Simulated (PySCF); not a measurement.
Gas-phase reaction: 4 C₃H₄ (propyne) + C₄H₈ (1-butene) → 4 C₄H₆ (butadiene)

Method: PySCF energies (xtb for GFN2) plus ideal-gas RRHO corrections (1 bar). Table values come from the NASA 1993 polynomials. † marks an energy on the PBE0/def2-TZVP geometry and frequencies; other levels use their own. 6-31G* has spherical d functions here. All species are closed-shell singlets.

Levels: a) PBE0/def2-QZVP†; b) LDA/def2-TZVP†; c) GFN2-xTB; d) HF/6-31G*.

Q: Order the levels by the distance of their ΔH°(298 K) from the table for this reaction, closest first.

A: d (+8 kJ), a (-31 kJ), b (-71 kJ), c (+110 kJ)

The table gives -298 kJ. The order holds for this reaction alone, and for the 1993 entries, some of which have been revised since.
